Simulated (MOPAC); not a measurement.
# C2HFOS (SMILES Fc1cso1): PM6

What is the electrostatic solvation energy at fixed shape (COSMO, dmf) of C2HFOS at PM6? 

Program for the calculation: MOPAC 23.2.5.

7 further runs of the same task are left out: 4 that didn't finish, 3 set aside as unsound or not needed.

### 1 The structure to begin with

The species is C2HFOS (6 atoms), meant as a singlet with charge 0. As SMILES, `Fc1cso1`. The shape is that of a GFN2-xTB optimisation.

Bond lengths: F1–C2 1.319 Å, C2–C3 1.335 Å, C3–S4 1.771 Å, C2–O5 1.361 Å, S4–O5 1.702 Å, C3–H6 1.064 Å. Angles: F1–C2–C3 135.6°, F1–C2–O5 120.0°, C3–C2–O5 104.4°, C2–C3–S4 88.9°, C3–S4–O5 75.7°, C2–O5–S4 91.0°, C2–C3–H6 138.5°, S4–C3–H6 132.6°.

### 2 Energy and gradient at PM6

Contents of calc.mop:

```
PM6 1SCF BONDS GRADIENTS DISP AUX(PRECISION=6) THREADS=1
C2HFOS, PM6

F      1.288500 1    -1.402650 1     0.231380 1
C      0.412550 1    -0.469020 1    -0.084790 1
C     -0.314120 1     0.425090 1     0.590190 1
S     -0.993910 1     0.982900 1    -0.946800 1
O      0.076720 1    -0.264720 1    -1.388090 1
H     -0.469730 1     0.728400 1     1.598120 1
```

Started as:

```console
mopac calc.mop
```

calc.out:

```text
MOPAC v23.2.5
PM6 CALCULATION RESULTS
[...]
           Empirical Formula: C2 H O F S  =     6 atoms
      MOLECULAR POINT GROUP   :   Cs
[...]
     SCF FIELD WAS ACHIEVED
[...]
                              SUM =        -26.82288 KCAL/MOL = FINAL HEAT OF FORMATION
          TOTAL ENERGY            =      -1193.20268 EV
          ELECTRONIC ENERGY       =      -3148.08697 EV
          CORE-CORE REPULSION     =       1954.88430 EV
          COSMO AREA              =        103.35 SQUARE ANGSTROMS
          COSMO VOLUME            =         88.96 CUBIC ANGSTROMS
          GRADIENT NORM           =        125.72569          =       51.32730 PER ATOM
          IONIZATION POTENTIAL    =          9.327019 EV
          HOMO LUMO ENERGIES (EV) =         -9.327 -1.511
          NO. OF FILLED LEVELS    =         14
          MOLECULAR WEIGHT        =         92.0877         POINT GROUP:  Cs
[...]
                             CARTESIAN COORDINATES
   1    F        1.288500000    -1.402650000     0.231380000
   2    C        0.412550000    -0.469020000    -0.084790000
   3    C       -0.314120000     0.425090000     0.590190000
   4    S       -0.993910000     0.982900000    -0.946800000
   5    O        0.076720000    -0.264720000    -1.388090000
   6    H       -0.469730000     0.728400000     1.598120000
           Empirical Formula: C2 H O F S  =     6 atoms
      MOLECULAR POINT GROUP   :   Cs
[...]
              NET ATOMIC CHARGES AND DIPOLE CONTRIBUTIONS
  ATOM NO.   TYPE          CHARGE      No. of ELECS.   s-Pop       p-Pop       d-Pop
    1          F          -0.079929        7.0799     1.96933     5.11060
    2          C           0.380490        3.6195     1.09756     2.52195
    3          C          -0.499542        4.4995     1.13389     3.36565
    4          S           0.342067        5.6579     1.93832     3.55040     0.16922
    5          O          -0.364503        6.3645     1.87096     4.49354
    6          H           0.221417        0.7786     0.77858
 DIPOLE           X         Y         Z       TOTAL
 POINT-CHG.    -1.254     1.514     0.914     2.168
 HYBRID         0.397    -0.457    -0.127     0.618
 SUM           -0.857     1.057     0.788     1.573
[...]
 * JOB ENDED NORMALLY *
[...]
```

Run time: 0.04 s. Hardware: 1 thread of Arm Neoverse N1, shared host.

### 3 The energy at PM6 (COSMO dmf)

Contents of job.mop:

```
PM6 ITRY=300 1SCF SHIFT=-5 EPS=37.2 MOZYME AUX(PRECISION=9) THREADS=1
PM6 energy
Fc1cso1
F      1.288500    -1.402650     0.231380
C      0.412550    -0.469020    -0.084790
C     -0.314120     0.425090     0.590190
S     -0.993910     0.982900    -0.946800
O      0.076720    -0.264720    -1.388090
H     -0.469730     0.728400     1.598120
```

Started as:

```console
mopac job.mop
```

job.out:

```text
MOPAC v23.2.5
PM6 CALCULATION RESULTS

 *  PM6        - The PM6 Hamiltonian to be used
 *  MOZYME     - USE LOCALIZED M.O.s IN SOLVING THE SCF EQUATIONS
 *  EPS=37.2   - USE COSMO IMPLICIT SOLVATION MODEL
 *  1SCF       - DO 1 SCF AND THEN STOP
 *  THREADS=1  - MULTI-THREADING NOT USED
 *  SHIFT      - A DAMPING FACTOR OF   -5.00 DEFINED
 *  ITRY=      - DO A MAXIMUM OF   300 ITERATIONS FOR SCF
 *  AUX        - OUTPUT AUXILIARY INFORMATION
PM6 ITRY=300 1SCF SHIFT=-5 EPS=37.2 MOZYME AUX(PRECISION=9) THREADS=1
 PM6 energy
 Fc1cso1
   ATOM   CHEMICAL          X               Y               Z
  NUMBER   SYMBOL      (ANGSTROMS)     (ANGSTROMS)     (ANGSTROMS)

     1       F          1.28850000  *  -1.40265000  *   0.23138000  *
     2       C          0.41255000  *  -0.46902000  *  -0.08479000  *
     3       C         -0.31412000  *   0.42509000  *   0.59019000  *
     4       S         -0.99391000  *   0.98290000  *  -0.94680000  *
     5       O          0.07672000  *  -0.26472000  *  -1.38809000  *
     6       H         -0.46973000  *   0.72840000  *   1.59812000  *

          CARTESIAN COORDINATES

    NO.       ATOM           X           Y           Z

     1         F          1.2885     -1.4026      0.2314
     2         C          0.4126     -0.4690     -0.0848
     3         C         -0.3141      0.4251      0.5902
     4         S         -0.9939      0.9829     -0.9468
     5         O          0.0767     -0.2647     -1.3881
     6         H         -0.4697      0.7284      1.5981

           Empirical Formula: C2 H O F S  =     6 atoms

      MOLECULAR POINT GROUP   :   Cs

          NO CHARGES FOUND.

          COMPUTED CHARGE ON SYSTEM: +0

 -------------------------------------------------------------------------------
 PM6 ITRY=300 1SCF SHIFT=-5 EPS=37.2 MOZYME AUX(PRECISION=9) THREADS=1
 PM6 energy
 Fc1cso1

     1SCF WAS SPECIFIED, SO BFGS WAS NOT USED
     SCF FIELD WAS ACHIEVED

                              PM6 CALCULATION

          FINAL HEAT OF FORMATION =        -28.50199 KCAL/MOL =    -119.25231 KJ/MOL
          VAN DER WAALS AREA      =        103.42 SQUARE ANGSTROMS

          DIELECTRIC ENERGY       =         -0.10382 EV
          COSMO AREA              =        103.42 SQUARE ANGSTROMS
          COSMO VOLUME            =         89.01 CUBIC ANGSTROMS

          NO. OF FILLED LEVELS    =         14
          MOLECULAR WEIGHT        =         92.0877         POINT GROUP:  Cs

          MOLECULAR DIMENSIONS (Angstroms)

            Atom       Atom       Distance
            S     4    F     1     3.50547
            H     6    O     5     3.19399
            C     3    C     2     0.00065

          SCF CALCULATIONS        =          1

          WALL-CLOCK TIME         =      0.039 SECONDS
          COMPUTATION TIME        =      0.039 SECONDS

   ATOM   CHEMICAL          X               Y               Z
  NUMBER   SYMBOL      (ANGSTROMS)     (ANGSTROMS)     (ANGSTROMS)

     1       F          1.28850000  *  -1.40265000  *   0.23138000  *
     2       C          0.41255000  *  -0.46902000  *  -0.08479000  *
     3       C         -0.31412000  *   0.42509000  *   0.59019000  *
     4       S         -0.99391000  *   0.98290000  *  -0.94680000  *
     5       O          0.07672000  *  -0.26472000  *  -1.38809000  *
     6       H         -0.46973000  *   0.72840000  *   1.59812000  *

                             CARTESIAN COORDINATES

   1    F        1.288500000    -1.402650000     0.231380000
   2    C        0.412550000    -0.469020000    -0.084790000
   3    C       -0.314120000     0.425090000     0.590190000
   4    S       -0.993910000     0.982900000    -0.946800000
   5    O        0.076720000    -0.264720000    -1.388090000
   6    H       -0.469730000     0.728400000     1.598120000

           Empirical Formula: C2 H O F S  =     6 atoms

              NET ATOMIC CHARGES AND DIPOLE CONTRIBUTIONS

  ATOM NO.   TYPE          CHARGE      No. of ELECS.   s-Pop       p-Pop       d-Pop
    1          F          -0.081689        7.0817     1.96917     5.11252
    2          C           0.365910        3.6341     1.09611     2.53798
    3          C          -0.462110        4.4621     1.13962     3.32249
    4          S           0.357795        5.6422     1.93925     3.53487     0.16809
    5          O          -0.416046        6.4160     1.86780     4.54825
    6          H           0.236140        0.7639     0.76386
 DIPOLE           X         Y         Z       TOTAL
 POINT-CHG.    -1.477     1.827     1.410     2.740
 HYBRID         0.412    -0.479    -0.251     0.680
 SUM           -1.065     1.348     1.159     2.072

          ATOMIC ORBITAL ELECTRON POPULATIONS

     Atom    s        px        py        pz      x^2-y^2     xz        z^2       yz        xy
    1  F   1.96917   1.61747   1.57364   1.92141
    2  C   1.09611   0.88486   0.88111   0.77201
    3  C   1.13962   1.12521   1.10099   1.09630
    4  S   1.93925   1.39965   1.24148   0.89374   0.02792   0.03029   0.04797   0.02530   0.03661
    5  O   1.86780   1.61811   1.57834   1.35180
    6  H   0.76386

 *                    *
 * JOB ENDED NORMALLY *
 *                    *

 TOTAL JOB TIME:             0.05 SECONDS

 == MOPAC DONE ==
```

Wall time 0.06 s (1 thread of Arm Neoverse N1, shared host).

### 4 Results

Level: PM6.

```
                                            quantity           value
                             gas phase: total energy    -43.84939 Eh
                            gas phase: dipole moment          1.57 D
                              gas phase: HOMO energy        -9.33 eV
                              gas phase: LUMO energy        -1.51 eV
                            gas phase: HOMO–LUMO gap         7.82 eV
gas phase: heat of formation at this unrelaxed shape  -26.8 kcal/mol
                 gas phase: largest force on an atom      3.502 eV/Å
                       COSMO, dmf: heat of formation  -28.5 kcal/mol
    energy change from gas to solvent at fixed shape       -0.073 eV
```

The solvent model (COSMO, dmf) lowers the energy by 0.07 eV (−7.0 kJ/mol) at the same shape. It holds the electrostatic part alone, without cavity or dispersion terms. The largest force (gas phase) is 3.50 eV/Å: the shape isn't a stationary point for this species at this level.
